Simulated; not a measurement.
**doublet C2H3Cl2F+: levels of theory compared**

Aim: a comparison of 6 runs (UHF/3-21G, UB2PLYP/6-31G*, UHSE06/6-31G*, UPBE-QIDH/6-31G*, UPBE/6-31G*, USVWN5/6-31G*) of doublet C2H3Cl2F+. 

Program for the calculation: unnamed code.

69 further runs of the same task are left out: 1 that didn't finish, 68 set aside as unsound or not needed.

**1. Starting point**

C2H3Cl2F+ has 8 atoms, charge +1, and is taken as a doublet. As SMILES of the parent species, `CC(F)(Cl)Cl`. Geometry: relaxed at PBE0-D4/def2-TZVP. That shape belongs to the parent species and isn't relaxed for this state.

Bond lengths: C1–C2 1.502 Å, C2–F3 1.348 Å, C2–Cl4 1.776 Å, C2–Cl5 1.776 Å, C1–H6 1.091 Å, C1–H7 1.091 Å, C1–H8 1.088 Å. Some angles: C1–C2–F3 110.1°, C1–C2–Cl4 111.1°, C1–C2–Cl5 111.1°, F3–C2–Cl4 107.6°, F3–C2–Cl5 107.6°, Cl4–C2–Cl5 109.3°, C2–C1–H6 108.9°, C2–C1–H7 108.9°, C2–C1–H8 110.1°, H6–C1–H7 109.8°.

**2. The energy at UHF/3-21G (run 1)**

job.yaml reads:

```yaml
basis:
  gaussian: {orbitals: 3-21G.json}
crystal:
  periodic: [false, false, false]
  atoms:
    - {symbol: C, position_ang: [-0.133500, -0.505900, 0.646300]}
    - {symbol: C, position_ang: [0.199400, 0.391300, -0.511300]}
    - {symbol: F, position_ang: [1.523600, 0.643200, -0.537400]}
    - {symbol: Cl, position_ang: [-0.232400, -0.372700, -2.055900]}
    - {symbol: Cl, position_ang: [-0.641100, 1.950200, -0.373000]}
    - {symbol: H, position_ang: [0.163400, -0.011800, 1.572000]}
    - {symbol: H, position_ang: [0.414900, -1.442000, 0.535900]}
    - {symbol: H, position_ang: [-1.202100, -0.709300, 0.667600]}
total_charge: 1
magnetization: {spin_polarized: true, initial_magnetization: 1}
hamiltonian: {xc: hf}
accuracy: high
output: {orbitals: {seedname: orbitals}}
```

The basis set 3-21G is read from a file made from the Basis Set Exchange's data (not shown).

The run is started by

```sh
$ dft run job.yaml --threads 1 --pin off --max-ram 3480MiB --events-out events.jsonl --progress --plain --runs-dir runs
```

Output:

```text
Warning: RAYON_NUM_THREADS=1 ignored (pool sized by the plan → 1); use --threads N
Functional definition: HF
  name "HF"
  exchange = exact_x
  correlation = 0
1381 factors; integrals over basis functions are off by at most 9.6e-9 eV
mean field evaluation 1: about -29659.6048 eV, gradient 2.8e1 eV
mean field evaluation 2: about -29659.5974 eV, gradient 2.8e1 eV
mean field evaluation 4: about -29663.0442 eV, gradient 2.1e0 eV
mean field evaluation 8: about -29663.1344 eV, gradient 3.2e-1 eV
mean field evaluation 16: about -29663.1443 eV, gradient 4.9e-2 eV
mean field evaluation 32: about -29663.2350 eV, gradient 5.9e-1 eV
mean field evaluation 64: about -29663.1364 eV, gradient 2.5e-1 eV
mean field evaluation 96: about -29663.1253 eV, gradient 7.8e-1 eV
mean field evaluation 128: about -29662.3916 eV, gradient 3.5e-1 eV
mean field evaluation 160: about -29663.1447 eV, gradient 4.0e-4 eV
mean field evaluation 192: about -29663.2218 eV, gradient 6.6e-1 eV
mean field -29663.34883530 eV, -1090.1079631573 hartree, gradient 2.9e-8 eV, S^2 0.756477; 4 other end points of the search recorded, 0 dependent functions left out
reference -29663.34883530 eV, -1090.1079631573 hartree; 29, 28 occupied and 30, 31 virtual orbitals, 1381 factors
Total energy: -29663.34883530 eV, -1090.1079631573 hartree
```

It took 7.2 s on 1 thread of Arm Neoverse V2, shared host; peak memory 0.22 GiB.

**3. The energy at UB2PLYP/6-31G(d) (spherical functions) (run 2)**

input.yaml reads:

```yaml
crystal:
  periodic: [false, false, false]
  atoms:
    - symbol: C
      position_ang: [-0.133500, -0.505900, 0.646300]
    - symbol: C
      position_ang: [0.199400, 0.391300, -0.511300]
    - symbol: F
      position_ang: [1.523600, 0.643200, -0.537400]
    - symbol: Cl
      position_ang: [-0.232400, -0.372700, -2.055900]
    - symbol: Cl
      position_ang: [-0.641100, 1.950200, -0.373000]
    - symbol: H
      position_ang: [0.163400, -0.011800, 1.572000]
    - symbol: H
      position_ang: [0.414900, -1.442000, 0.535900]
    - symbol: H
      position_ang: [-1.202100, -0.709300, 0.667600]
basis:
  gaussian: {orbitals: 6-31G_st_-spherical.json}
total_charge: 1
magnetization: {spin_polarized: true, initial_magnetization: 1}
hamiltonian: {xc: {name: B2PLYP}}
correlation: {frozen_orbitals: {C: 1, Cl: 5, F: 1, H: 0}}
accuracy: high
output: {orbitals: {seedname: orbitals}}
```

The basis set 6-31G* is read from a file made from the Basis Set Exchange's data (not shown).

The run is started by

```sh
$ dft run input.yaml --threads 1 --pin off --max-ram 3480MiB --events-out events.jsonl --progress --plain --runs-dir runs
```

Output, cut to the lines that bear on the results:

```text
Warning: RAYON_NUM_THREADS=1 ignored (pool sized by the plan → 1); use --threads N
Functional definition: B2PLYP
  name "B2PLYP"
[...]
1945 factors; integrals over basis functions are off by at most 3.9e-9 eV
[...]
mean field -29853.69637036 eV, -1097.1031060485 hartree, gradient 9.6e-8 eV, S^2 0.762430; 6 other end points of the search recorded, 0 dependent functions left out
13 core orbitals not correlated: weight in the atoms' cores, before any rotation towards them, 1.000 or more for the frozen orbitals, at most 0.000 for the correlated occupied ones
reference -29853.69639213 eV, -1097.1031068486 hartree; 16, 15 occupied and 55, 56 virtual orbitals, 1945 factors
second order -23.10898603 eV of doubles, -0.00000000 eV of singles
Total energy: -29859.93581836 eV, -1097.3324015332 hartree
```

Run time: 43 s. Hardware: 1 thread of Arm Neoverse V2, shared host; peak memory 0.45 GiB.

Runs 3 to 5 aren't shown in full; the table further down has their settings and results.

**4. A single-point energy at USVWN5/6-31G(d) (spherical functions) (run 6)**

job.yaml reads:

```yaml
crystal:
  periodic: [false, false, false]
  atoms:
    - symbol: C
      position_ang: [-0.133500, -0.505900, 0.646300]
    - symbol: C
      position_ang: [0.199400, 0.391300, -0.511300]
    - symbol: F
      position_ang: [1.523600, 0.643200, -0.537400]
    - symbol: Cl
      position_ang: [-0.232400, -0.372700, -2.055900]
    - symbol: Cl
      position_ang: [-0.641100, 1.950200, -0.373000]
    - symbol: H
      position_ang: [0.163400, -0.011800, 1.572000]
    - symbol: H
      position_ang: [0.414900, -1.442000, 0.535900]
    - symbol: H
      position_ang: [-1.202100, -0.709300, 0.667600]
basis:
  gaussian:
    orbitals: 6-31G_st_-spherical.json
total_charge: 1
magnetization:
  spin_polarized: true
  initial_magnetization: 1
hamiltonian:
  xc: {name: SVWN5}
accuracy: high
output: {orbitals: {seedname: orbitals}}
```

The basis set 6-31G* is read from a file made from the Basis Set Exchange's data (not shown).

The run is started by

```sh
$ dft run job.yaml --threads 1 --pin off --max-ram 3480MiB --events-out events.jsonl --progress --plain --runs-dir runs
```

Output:

```text
Warning: RAYON_NUM_THREADS=1 ignored (pool sized by the plan → 1); use --threads N
Functional definition: SVWN5
  name "SVWN5"
  exchange = slater_x
  correlation = vwn5_c
1945 factors; integrals over basis functions are off by at most 3.9e-9 eV
mean field evaluation 1: about -29744.1133 eV, gradient 5.1e1 eV
mean field evaluation 2: about -29694.1458 eV, gradient 1.1e2 eV
mean field evaluation 4: about -29754.9346 eV, gradient 9.0e0 eV
mean field evaluation 8: about -29755.3114 eV, gradient 1.5e0 eV
mean field evaluation 16: about -29755.3138 eV, gradient 3.6e-2 eV
mean field evaluation 32: about -29755.3138 eV, gradient 3.2e-8 eV
mean field evaluation 64: about -29755.1071 eV, gradient 2.0e-1 eV
mean field -29755.31380487 eV, -1093.4876134529 hartree, gradient 3.2e-8 eV, S^2 0.750891; 10 other end points of the search recorded, 0 dependent functions left out
reference -29755.31380718 eV, -1093.4876135380 hartree; 29, 28 occupied and 55, 56 virtual orbitals, 1945 factors
Total energy: -29755.31380718 eV, -1093.4876135380 hartree
```

It took 13 s on 1 thread of Arm Neoverse V2, shared host; peak memory 0.26 GiB.

**5. The series**

```
run                                   level  frozen core orbitals   energy (Eh)  HOMO energy (eV)  LUMO energy (eV)   ⟨S²⟩  wall time
  1                               UHF/3-21G                     –  -1090.107963            -18.58             -9.82  0.756      7.2 s
  2    UB2PLYP/6-31G* (spherical functions)                    13  -1097.332402            -16.52            -12.37  0.762       43 s
  3     UHSE06/6-31G* (spherical functions)                     –  -1097.290630            -15.29            -13.95  0.755       38 s
  4  UPBE-QIDH/6-31G* (spherical functions)                    13  -1097.012515            -17.29            -11.84  0.764       60 s
  5       UPBE/6-31G* (spherical functions)                     –  -1097.242198            -14.30            -14.11  0.751       25 s
  6     USVWN5/6-31G* (spherical functions)                     –  -1093.487614            -14.36            -14.31  0.751       13 s
```

**6. What came out**

```
                                 quantity           value
                      run 6: total energy  -1093.48761 Eh
run 6: HOMO energy (highest over α and β)       -14.36 eV
 run 6: LUMO energy (lowest over α and β)       -14.31 eV
                              run 6: ⟨S²⟩           0.751
```

Totals of different functionals can't be ranked against each other. All runs together took 3.1 min, the longest 60 s.
